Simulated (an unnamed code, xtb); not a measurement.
C4H7O: 12 structures ranked

12 gas-phase structures of C4H7O, found in a search over its isomers (lower ones may exist). Each was relaxed with GFN2-xTB; where two conformers were screened, the lower at r2SCAN-D4/def2-SVP is listed:

A. `[CH2]/C(C)=C/O`, a doublet
B. `[CH2]/C(O)=C\C`, a doublet
C. `[CH]1CCCO1`, a doublet
D. `C[C](C)C=O`, a doublet
E. `[CH2]/C=C(\C)O`, a doublet
F. `[CH2]/C=C(/C)O`, a doublet
G. `[CH2]/C(O)=C/C`, a doublet
H. `C/C=C/[CH]O`, a doublet
I. `[CH2]/C(C)=C\O`, a doublet
J. `C/C=C\[CH]O`, a doublet
K. `[CH]1CCOC1`, a doublet
L. `CC[CH]C=O`, a doublet

Task: Which do you expect lowest at r2SCAN-D4/def2-SVP, and how would the others follow?

Result: Calculated order at r2SCAN-D4/def2-SVP: D (0.000), L (0.324), E (0.342), F (0.360), H (0.470), J (0.477), G (0.505), B (0.535), I (0.548), A (0.550), C (0.670), K (0.885) eV. Less than 1 kcal/mol parts L and E; E and F; H and J; J and G; G and B; B and I; I and A, so the order within those pairs means little.

Energies above the lowest of each column, in eV; the last columns are at PBE0-D3(BJ)/def2-SVP geometries and were run for some of them only (a dash: not run or not comparable):

| structure | GFN2-xTB | HF/STO-3G | r2SCAN-D4/def2-SVP | PBE0-D3(BJ)/def2-SVP | CCSD(T)/def2-SVP |
| --- | --- | --- | --- | --- | --- |
| D | 0.011 | 0.391 | 0.000 | 0.000 | 0.000 |
| L | 0.352 | 0.586 | 0.324 | 0.299 | 0.239 |
| E | 0.247 | 1.223 | 0.342 | 0.345 | 0.423 |
| F | 0.307 | 1.218 | 0.360 | 0.366 | – |
| H | 0.229 | 1.224 | 0.470 | – | – |
| J | 0.321 | 1.382 | 0.477 | – | – |
| G | 0.421 | 1.343 | 0.505 | – | – |
| B | 0.417 | 1.340 | 0.535 | – | – |
| I | 0.451 | 1.337 | 0.548 | – | – |
| A | 0.354 | 1.359 | 0.550 | – | – |
| C | 0.000 | 0.000 | 0.670 | – | – |
| K | 0.306 | 0.288 | 0.885 | – | – |

CCSD(T)/def2-SVP puts D lowest of those it was run on; HF/STO-3G picks C. Some further structures that were screened fall inside this span and aren't listed. Flexible structures stand in one conformer each, not always the lowest. Frequencies (PBE0-D3(BJ)/def2-SVP) were run for D, E, L alone. Open shells are spin-unrestricted, some with notable spin contamination.

Over these structures GFN2-xTB departs from r2SCAN-D4/def2-SVP by 0.156 eV on average once a common shift is removed. The r2SCAN-D4/def2-SVP energy: about 4.8 s on a shared host (unnamed code).

Hardware used for the timed runs behind this: 2 threads of Intel Xeon at 2.5 GHz (Skylake/Cascade Lake). The machines were shared with other jobs. The unnamed code was a development build.
